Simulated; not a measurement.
fcc Pb, treated with PBE (PAW).

A relaxed, unreconstructed slab of the (111) face has 6 atoms, two equal faces of 11.008 Å² each and an energy of -71438.1182 eV. A bulk cell of 3 atoms with the same orientation and in-plane k mesh has -35719.2374 eV. Energies are extrapolated to zero smearing.

Numerical settings: plane-wave cutoff 500 eV, 18×18×1 k mesh (along the axes of the cell as run), Fermi–Dirac smearing 0.1 eV, scalar-relativistic PAW data made under PBE.

Worked out: γ = (E_slab − N E_bulk per atom)/2A = [-71438.1182 − 6 × (-35719.2374/3)]/(2 × 11.008) = 0.0162 eV/Å². With 16.022 J/m² per eV/Å² this is 0.26 J/m², or 0.18 eV per surface cell and face.

The program is a first-principles code.
